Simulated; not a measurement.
System: CH2N, charge 0, multiplicity 2. It need not be the lowest isomer of its formula. 
Geometry from a B3LYP-D3(BJ)/def2-TZVP optimisation:
```xyz
4

N      0.6782     0.2132     0.1933
C     -0.4611    -0.1449    -0.1314
H     -0.6437    -1.1146    -0.6137
H     -1.3376     0.4917     0.0492
```
Charge 0, spin multiplicity 2.

Basis-set convergence of Hartree-Fock and CCSD(T) correlation energies (hartree) with the program. Valence correlation only, unless marked. UHF or UKS for open shells. Spin-orbit coupling is left out. No relativistic terms.

The UHF reference is spin-contaminated (<S^2> 0.18 over the pure value in the largest basis). 

```json
[
 {"basis": "aug-cc-pVDZ", "functions": "64", "E(HF)": "-93.44614", "E(corr, CCSD(T))": "-0.30531"},
 {"basis": "aug-cc-pVTZ", "functions": "138", "E(HF)": "(withheld)", "E(corr, CCSD(T))": "(withheld)"}
]
```

Question: What belongs in the gaps?

Answer: 
- aug-cc-pVTZ, E(HF): -93.46725
- aug-cc-pVTZ, E(corr, CCSD(T)): -0.36217
